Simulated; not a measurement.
# 1T (CdI2-type) ZrTe2: formation enthalpy by level of theory

No measured value is used here.

| level (code) | value (eV/atom) |
|---|---|
| LDA | ___ |
| PBE | -0.892 |
| PBEsol | -0.890 |
| revPBE | ___ |
| RPBE | -0.909 |
| PBE-D3(BJ) | -0.886 |
| rVV10 | ___ |
| r²SCAN | -1.070 |
| r²SCAN-D4 | -1.068 |
| r²SCAN+rVV10 | -1.061 |
| HSE06 | -1.071 |
| PBE0 | ___ |

Task: Some entries are withheld; supply them.

Result: 
- LDA, value (eV/atom): -0.899
- revPBE, value (eV/atom): -0.919
- rVV10, value (eV/atom): -0.841
- PBE0, value (eV/atom): -1.079

Density-functional levels without +SOC have no spin–orbit coupling, which shifts binding energies of heavy elements. LDA: LDA has no dispersion term either, though it tends to give short spacings of layers, chains or molecules. LDA, PBE, PBEsol, revPBE, RPBE, PBE-D3(BJ), rVV10, r²SCAN, r²SCAN-D4, r²SCAN+rVV10, HSE06, PBE0: the relaxation could not lower the start's symmetry, so the cell can be a saddle point above a distorted one. PBE, PBEsol, revPBE, RPBE, r²SCAN, HSE06, PBE0: the cell comes from a level without a dispersion term, which matters for the spacing of layers, chains or molecules. revPBE, RPBE, r²SCAN: an element that serves as reference has a cell well above its measured volume. Each level is taken at its own relaxed cell. Cutoffs and k meshes differ between the levels. The program's density-functional and Hartree–Fock values are scalar-relativistic unless marked +SOC, with PAW data made under PBE.
